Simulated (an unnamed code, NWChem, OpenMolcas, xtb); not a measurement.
## Ligand exchange: C3H8S2 + AlH2(CH3) → C2H6S2 + AlH(CH3)2

Gas-phase species: C3H8S2 (methyl ethyl disulfide) `CCSSC`, singlet; AlH2(CH3), singlet; C2H6S2 (dimethyl disulfide) `CSSC`, singlet; AlH(CH3)2, singlet. The partners trade CH3 for H: C–CH3 and Al–H bonds give way to C–H and Al–CH3.

Shapes, held fixed at every level: PBE0-D4/def2-TZVP. Flexible molecules stand in one conformer, not always the lowest. Programs: unnamed code, NWChem 7.3.0, OpenMolcas 26.06, xtb 6.7.1. A level may come from different programs for different species; with the same settings they agree closely. Electronic energies: no zero-point or thermal term.

```csv
level,kind,ΔE (kJ/mol)
GFN2-xTB,semi-empirical,+51.0
HF/STO-3G,Hartree–Fock,-70.8
HF/3-21G,Hartree–Fock,-50.3
HF/def2-SVP,Hartree–Fock,-27.7
B3LYP/6-31G* (spherical functions),global hybrid,-33.2
PBE0/def2-SVP,global hybrid,-31.2
```

PBE0/def2-SVP gives ΔE = -31.2 kJ/mol; the levels span -70.8 to +51.0. They disagree on the sign: 1 of 6 are positive. GFN2-xTB strays far from the other rows. The median of the levels is -32.2. No measured value is set beside it here. Rows in sets without polarisation functions are far from converged.
